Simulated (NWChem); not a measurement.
**CH3BF (SMILES C[B]F): UBP86/pcseg-2**

What is the vertical ionisation energy of CH3BF at UBP86/pcseg-2? 

The results are computed with NWChem 7.3.0.

4 further runs of the same task are left out: 1 that didn't finish, 3 set aside as unsound or not needed.

## 1. The molecule

CH3BF: 6 atoms, total charge 0, spin state doublet. SMILES: `C[B]F`. The coordinates come from a PBE0-D4/def2-TZVP relaxation.

Bond lengths: C1–B2 1.554 Å, B2–F3 1.311 Å, C1–H4 1.094 Å, C1–H5 1.095 Å, C1–H6 1.094 Å. Angles: C1–B2–F3 123.9°, B2–C1–H4 109.5°, B2–C1–H5 112.9°, B2–C1–H6 109.7°, H4–C1–H5 109.3°, H4–C1–H6 105.8°, H5–C1–H6 109.3°.

## 2. The energy at UBP86/pcseg-2

File mol.xyz:

```xyz
6
CH3BF BP86
C     -0.303700     0.310500    -0.173700
B      0.287400    -1.067600     0.235500
F      1.486600    -1.228900     0.739300
H     -1.223500     0.495700     0.389500
H      0.393200     1.138600    -0.009600
H     -0.597900     0.287900    -1.227200
```

File mol.nw:

```
start mol
title "CH3BF BP86"
memory stack 880 mb heap 220 mb global 1100 mb

geometry noautosym nocenter noautoz
load format xyz mol.xyz
end

basis spherical bse
* library pcseg-2
end

dft
xc becke88 perdew86
mult 2
grid fine
convergence energy 1e-08
iterations 100
mulliken
print low
end

task dft
```

On the command line:

```bash
$ nwchem mol.nw > mol.out
```

The log of the run:

```text
[...]
 d= 0,ls=0.0,diis     1   -164.5804177144 -2.22D+02  4.91D-03  1.50D-01     4.7
[...]
 d= 0,ls=0.0,diis    11   -164.6499562856 -4.20D-09  2.60D-07  1.34D-09    47.2
[...]
         Total DFT energy =     -164.649956285598
      One electron energy =     -339.158840561303
           Coulomb energy =      137.966165549742
    Exchange-Corr. energy =      -21.042219352563
 Nuclear repulsion energy =       57.584938078526
[...]
      Total Density - Mulliken Population Analysis
     ---------------------------------------------
    Atom       Charge   Shell Charges
 -----------   ------   -------------------------------------------------------
    1 C    6     6.19   2.00  0.53  0.47  0.10  1.43  1.31  0.34  0.01  0.01  0.00
    2 B    5     4.77   2.00  0.52  0.39  0.24  0.91  0.53  0.05  0.02  0.10  0.01
    3 F    9     9.24   2.00  0.65  0.93  0.36  2.39  2.17  0.73  0.00  0.01  0.00
    4 H    1     0.93   0.43  0.43  0.02  0.01  0.04  0.00
    5 H    1     0.95   0.43  0.43  0.04  0.01  0.04  0.00
    6 H    1     0.93   0.43  0.43  0.02  0.01  0.04  0.00
[...]
      <S2> =      0.7517 (Exact =     0.7500)
[...]
```

Run time: 48 s. Hardware: 1 thread of Intel Xeon Platinum 8375C at 2.90GHz (Ice Lake), shared host; peak memory 0.13 GiB.

## 3. The singlet cation

File ch3bf.nw:

```
start ch3bf
title "CH3BF BP86"
memory total 2200 mb
charge 1

geometry units angstroms noautosym nocenter noautoz
  C    -0.303700    0.310500   -0.173700
  B     0.287400   -1.067600    0.235500
  F     1.486600   -1.228900    0.739300
  H    -1.223500    0.495700    0.389500
  H     0.393200    1.138600   -0.009600
  H    -0.597900    0.287900   -1.227200
end

basis spherical bse
  * library pcseg-2
end

dft
  xc becke88 perdew86
  grid fine
  convergence energy 1e-08
  iterations 100
  mulliken
  print low
end

task dft
```

On the command line:

```bash
$ nwchem ch3bf.nw > ch3bf.out
```

The log of the run:

```text
[...]
 d= 0,ls=0.0,diis     1   -164.1042320177 -2.22D+02  1.70D-02  2.62D+00     3.8
[...]
 d= 0,ls=0.0,diis    11   -164.3427335640 -3.35D-09  1.81D-07  1.59D-09    36.1
         Total DFT energy =     -164.342733564031
      One electron energy =     -332.596653132370
           Coulomb energy =      131.365605713293
    Exchange-Corr. energy =      -20.696624223480
 Nuclear repulsion energy =       57.584938078526
[...]
      Total Density - Mulliken Population Analysis
     ---------------------------------------------
    Atom       Charge   Shell Charges
 -----------   ------   -------------------------------------------------------
    1 C    6     6.15   2.00  0.53  0.50  0.10  1.42  1.33  0.25  0.00  0.01  0.00
    2 B    5     4.27   2.00  0.56  0.39  0.02  0.79  0.37 -0.00  0.02  0.11  0.01
    3 F    9     9.05   2.00  0.66  0.94  0.34  2.36  2.15  0.59  0.00  0.01  0.00
    4 H    1     0.85   0.42  0.39  0.00  0.01  0.04  0.00
    5 H    1     0.82   0.41  0.37 -0.00  0.01  0.04  0.00
    6 H    1     0.85   0.42  0.39  0.00  0.01  0.04  0.00
[...]
```

It took 37 s on 1 thread of Intel Xeon Platinum 8375C at 2.90GHz (Ice Lake), shared host; peak memory 0.12 GiB.

## 4. Outcome

Level: UBP86/pcseg-2.

| quantity | value |
| --- | --- |
| doublet CH3BF: total energy | -164.64996 Eh |
| doublet CH3BF: ⟨S²⟩ | 0.752 |
| singlet cation: total energy | -164.34273 Eh |
| vertical ionisation energy (to the singlet cation) | 8.360 eV |

In words: Removing an electron at fixed nuclei costs 8.36 eV (193 kcal/mol). Only the singlet of the ionised species was computed; a triplet could lie lower. Mulliken charges (doublet CH3BF) run from -0.24 on F3 to +0.23 on B2. Mulliken charges (singlet cation) run from -0.15 on C1 to +0.73 on B2; they depend strongly on the basis.
